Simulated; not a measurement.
`CCCCCO` + CH₃NH₂ → `CCCNC` + ethanol  (substitution at a C–C bond)

Program: an electronic-structure code. Geometries: PBE0-D4/def2-TZVP. ΔE: electronic, gas phase. CCSD(T)/CBS is the MP2 limit (def2-TZVPP, def2-QZVPP) plus CCSD(T) − MP2 in def2-TZVPP, frozen cores. DFT in def2-TZVPP. Each species was taken in one conformer, which may not be the lowest.

| species | B97M-V energy (Eh) |
| --- | --- |
| `CCCCCO` | -273.06760 |
| CH₃NH₂ | -95.88451 |
| `CCCNC` | -213.86510 |
| `CCO` | -155.08033 |

(1) Work out ΔE.

Largest T1 diagnostic among the species: 0.009.

## Answers

(1) ΔE = (-213.86510) + (-155.08033) − (-273.06760) − (-95.88451) = 0.00668 Eh = +4.2 kcal/mol. CCSD(T)/CBS gives +5.0 kcal/mol.

At CCSD(T), def2-SVP lies −1.5 kcal/mol from the extrapolated value and def2-TZVPP −0.3 kcal/mol. Leaving LDA and LC-ωPBE aside and taking each functional with its dispersion term where it has one, the values, not all of them listed here, spread over 1.4 kcal/mol, from BLYP-D4 to PBE-QIDH.

Wall-clock times of runs on species here: PBE0-D4/def2-TZVP vibrational analysis (3 runs), 25 s to 2.6 min each. They ran on 2 to 4 threads of Intel Xeon Platinum 8581C (where recorded). Some shared hosts; development build.
